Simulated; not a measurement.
The input, for the program:

```yaml
crystal:
  periodic: [false, false, false]
  atoms:
    - {symbol: Be, position_ang: [0.000000, 0.000000, 0.487133]}
    - {symbol: Na, position_ang: [0.000000, 0.000000, -2.190267]}
    - {symbol: H, position_ang: [0.000000, 0.000000, 1.703133]}
basis:
  gaussian: {orbitals: cc-pVDZ}
magnetization: {spin_polarized: false}
correlation: {method: ccsd, electrons: outside_noble_gas}
scf: {lower_state_search: full}
```

```sh
$ dft run in.yaml --threads 1 --pin off --events-out ev --progress --plain --max-ram 2393MiB
```

Output:

```
341 factors; integrals over basis functions are off by at most 5.9e-4 eV
mean field evaluation 1: about -4816.2931 eV, gradient 7.1e0 eV
mean field evaluation 2: about -4816.3377 eV, gradient 7.3e0 eV
mean field evaluation 4: about -4816.7867 eV, gradient 2.5e-1 eV
mean field evaluation 8: about -4816.7865 eV, gradient 1.9e-3 eV
mean field evaluation 16: about -4816.7847 eV, gradient 4.9e-1 eV
mean field -4816.78651853 eV, -177.0136396207 hartree, gradient 2.9e-6 eV, S^2 0.000000; 0 other end points of the search recorded, 0 dependent functions left out
6 core orbitals not correlated: weight in the atoms' cores, before any rotation towards them, 1.000 or more for the frozen orbitals, at most 0.000 for the correlated occupied ones
reference -4816.78651853 eV, -177.0136396207 hartree; 2, 2 occupied and 29, 29 virtual orbitals, 341 factors
second order -1.38196563 eV of doubles, -0.00000000 eV of singles
cycle   1  -1.73253892 eV  change   -3.5e-1 eV  update   6.6e-2
cycle   2  -1.92077172 eV  change   -1.9e-1 eV  update   3.0e-2
cycle   3  -1.92475063 eV  change   -4.0e-3 eV  update   7.5e-3
cycle   4  -1.92545542 eV  change   -7.0e-4 eV  update   2.9e-3
cycle   5  -1.92588005 eV  change   -4.2e-4 eV  update   9.0e-4
cycle   6  -1.92579711 eV  change    8.3e-5 eV  update   3.8e-4
cycle   7  -1.92571532 eV  change    8.2e-5 eV  update   1.3e-4
cycle   8  -1.92577594 eV  change   -6.1e-5 eV  update   4.3e-5
cycle   9  -1.92578396 eV  change   -8.0e-6 eV  update   2.1e-5
cycle  10  -1.92577405 eV  change    9.9e-6 eV  update   9.7e-6
cycle  11  -1.92577345 eV  change    6.0e-7 eV  update   3.2e-6
Total energy: -4818.71229198 eV, -177.0844104896 hartree
```

Ran on 1 thread of Intel Xeon, shared host: 0.3 s wall, 0.09 GiB peak host memory.
